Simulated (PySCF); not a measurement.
# Field gradients at the hydrogen positions

C5H7S (charge -1).
Z-matrix (Å and degrees, GFN2-xTB geometry), rows numbered from 1:
```
C 
C   1  1.3289
C   2  1.4992  1  121.86
C   2  1.4763  1  121.88  3  -177.93
C   4  1.3455  2  120.47  1   -47.54
S   4  1.7223  2  115.82  1   131.24
H   1  1.0779  2  121.71  3   178.88
H   1  1.0824  2  122.10  3    -0.32
H   3  1.0922  2  109.63  1   109.01
H   3  1.0896  2  108.43  1  -133.60
H   3  1.0904  2  111.92  1   -12.06
H   5  1.0820  4  121.57  2    -3.00
H   5  1.0779  4  121.32  2   179.12
```

Level: PBE0/pcSseg-1 (PySCF, non-relativistic); Q(2H) = 0.00286 b; rigid geometry, the same for H and D, with no vibrational averaging.

Task: Rank these positions by the coupling χzz of a deuteron there, largest first.
A. H11 (methyl hydrogen)
B. H10 (methyl hydrogen)
C. H12 (hydrogen on carbon)
D. H13 (hydrogen on carbon)

Result: D (233 kHz), C (229 kHz), A (213 kHz), B (201 kHz).

Task: What are Vzz, η and χzz (234.96 MHz × Q × Vzz) at all hydrogens?

Result: 
```csv
atom,bonded to,bond length (Å),Vzz (au),η,χzz (kHz)
H7,C1,1.078,0.3414,0.07,229
H8,C1,1.082,0.3366,0.08,226
H9,C3,1.092,0.3133,0.03,211
H10,C3,1.090,0.2988,0.00,201
H11,C3,1.090,0.3168,0.03,213
H12,C5,1.082,0.3411,0.10,229
H13,C5,1.078,0.3473,0.08,233
```

One conformer (not necessarily the lowest) at the GFN2-xTB geometry, without solvent, vibrations or thermal averaging. The pcSseg-1 basis has no diffuse functions, a weakness for an anion. GFN2-xTB bond lengths can be off by several hundredths of an ångström, more for odd bonds, and the gradients follow them. A larger basis could move these couplings by a tenth or more.

These values come from a run that also computed NMR shieldings. The run took 12 s of wall time on Arm Neoverse V2, one thread (shared host).
